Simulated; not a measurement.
`FC1(F)C=CC1`. The species carries charge 0 and has multiplicity 1.

Z-matrix (Å, degrees):
```
C
F 1 1.355
C 1 1.502 2 116.1
C 1 1.546 2 115.1 3 -100.9
F 1 1.355 2 106.1 3 130.6
C 3 1.333 1 92.1 2 -117.2
H 3 1.082 1 132.6 2 62.8
H 4 1.092 1 114.1 2 -126.0
H 4 1.092 1 114.1 2 2.0
H 6 1.083 3 132.9 1 180.0
```

Problem. What are the harmonic wavenumbers in cm⁻¹ at PBE0-D4/def2-TZVP (finite differences of forces, unscaled)? (An estimate is asked.)

Solution. The calculation gave: 192, 332, 461, 490, 493, 713, 765, 889, 946, 965, 983, 1071, 1086, 1136, 1210, 1222, 1289, 1355, 1469, 1652, 3078, 3136, 3216, 3248.

Problem. Is this a minimum?

Solution. Yes, all 24 modes are real.

Problem. Give the ideal-gas thermochemistry at 298.15 K and 1 bar (rigid rotor, harmonic oscillator; point group Cs, symmetry number 1).

Solution. Zero-point energy 187.8 kJ/mol; H(298) − E = 203.4 kJ/mol; entropy 302.6 J/(mol·K), of which translation 165.0, rotation 108.7, vibration 28.9; G(298) − E = 113.2 kJ/mol.

Wall-clock times of runs on this molecule (10 atoms): PBE0-D4/def2-TZVP relaxation, 20 s; PBE0-D4/def2-TZVP vibrational analysis, 2.3 min. They ran on 4 threads (processor not recorded). The program was a development build.
